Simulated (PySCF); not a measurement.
**C3H8O (1-propanol): HF/aug-cc-pVDZ (density fitting)**

Aim: the vertical ionisation energy of C3H8O (1-propanol) at HF/aug-cc-pVDZ (density fitting), from 2 runs. Input form: a Python script.

The calculation is run with PySCF 2.14.0.

2 further runs of the same task are left out: 2 set aside as unsound or not needed.

**1. The structure to begin with**

C3H8O has 12 atoms, charge 0, and is taken as a singlet. SMILES: `CCCO`. The coordinates come from a PBE0-D4/def2-TZVP relaxation. This is one conformer, not always the lowest.

Bond lengths: C1–C2 1.518 Å, C2–C3 1.517 Å, C3–O4 1.414 Å, C1–H5 1.092 Å, C1–H6 1.092 Å, C1–H7 1.094 Å, C2–H8 1.098 Å, C2–H9 1.096 Å, C3–H10 1.094 Å, C3–H11 1.099 Å, O4–H12 0.961 Å. Some angles: C1–C2–C3 113.2°, C2–C3–O4 113.3°, C1–C2–H8 110.1°, C1–C2–H9 110.3°, C3–C2–H8 108.8°, C3–C2–H9 108.2°, C2–C1–H5 110.9°, C2–C1–H6 111.5°, C2–C1–H7 110.9°, C2–C3–H10 109.9°.

**2. A single-point energy at HF/aug-cc-pVDZ (density fitting)**

Contents of job.py:

```python
from pyscf import gto, scf
from pyscf import df

molecule = gto.M(
    atom='''
C     -1.945851     1.484758     1.112671
C     -0.486416    -0.961304     0.764772
C      2.012558    -0.601122    -0.594319
O      1.739682     0.397031    -3.057577
H     -2.290726     2.399385    -0.703734
H     -3.767925     1.153678     2.023519
H     -0.884959     2.814180     2.286758
H     -1.633101    -2.329654    -0.292341
H     -0.104313    -1.838892     2.601397
H      3.180220     0.765150     0.426889
H      3.059656    -2.393716    -0.639105
H      0.777811    -0.785748    -4.043636
''',
    unit='bohr',
    charge=0,
    basis='aug-cc-pvdz',
    max_memory=1860,
    verbose=4,
)

mf = scf.RHF(molecule)
mf = mf.density_fit(auxbasis=df.aug_etb(molecule, beta=2.0))
mf.conv_tol = 1e-10
mf.kernel()
if not mf.converged:
    mf = mf.newton().run(mf.mo_coeff, mf.mo_occ)

etot = mf.e_tot
print('Final energy', etot)
```

Command:

```
$ OMP_NUM_THREADS=1 python job.py
```

The log of the run:

```text
PySCF version 2.14.0

[... 80 lines left out ...]
converged SCF energy = -193.144018444489
Final energy -193.14401844448884
```

Run time: 4.5 s. Hardware: 1 thread of Arm Neoverse V2, shared host; peak memory 0.32 GiB.

**3. The doublet cation at the same level**

Contents of calc.py:

```python
from pyscf import gto, scf
from pyscf import df

molecule = gto.M(
    atom='''
C   -1.029700   0.785700   0.588800
C   -0.257400  -0.508700   0.404700
C    1.065000  -0.318100  -0.314500
O    0.920600   0.210100  -1.618000
H   -1.212200   1.269700  -0.372400
H   -1.993900   0.610500   1.070800
H   -0.468300   1.489200   1.210100
H   -0.864200  -1.232800  -0.154700
H   -0.055200  -0.973100   1.376600
H    1.682900   0.404900   0.225900
H    1.619100  -1.266700  -0.338200
H    0.411600  -0.415800  -2.139800
''',
    spin=1,
    charge=1,
    max_memory=1860,
    basis='aug-cc-pvdz',
    verbose=4,
)

calc0 = scf.UHF(molecule)
calc0 = calc0.density_fit(auxbasis=df.aug_etb(molecule, beta=2.0))
calc0.conv_tol = 1e-10
calc0.kernel()
if not calc0.converged:
    calc0 = calc0.newton().run(calc0.mo_coeff, calc0.mo_occ)

etot = calc0.e_tot
print(f'total energy: {etot:.8f} hartree')
```

Command:

```
$ OMP_NUM_THREADS=1 python calc.py
```

The log of the run:

```text
PySCF version 2.14.0

[... 146 lines left out ...]
converged SCF energy = -192.798741240414  <S^2> = 0.76246356  2S+1 = 2.012425
total energy: -192.79874124 hartree
```

It took 14 s on 1 thread of Arm Neoverse V2, shared host; peak memory 0.32 GiB.

**4. Summary of results**

At HF/aug-cc-pVDZ (density fitting):

```
                                          quantity          value
                       singlet C3H8O: total energy  -193.14402 Eh
                      singlet C3H8O: dipole moment         1.78 D
                        singlet C3H8O: HOMO energy      -11.85 eV
                        singlet C3H8O: LUMO energy        0.96 eV
                      singlet C3H8O: HOMO–LUMO gap       12.82 eV
                      doublet cation: total energy  -192.79874 Eh
doublet cation: HOMO energy (highest over α and β)      -18.29 eV
 doublet cation: LUMO energy (lowest over α and β)       -6.87 eV
                              doublet cation: ⟨S²⟩          0.762
vertical ionisation energy (to the doublet cation)       9.395 eV
```

**Reading.** Removing an electron at fixed nuclei costs 9.40 eV (217 kcal/mol). −ε(HOMO) before ionisation, 11.85 eV, is 2.46 eV above this ionisation energy. Mulliken charges (singlet C3H8O) run from -0.70 on O4 to +0.94 on C3; in a basis this large or diffuse they mean little.
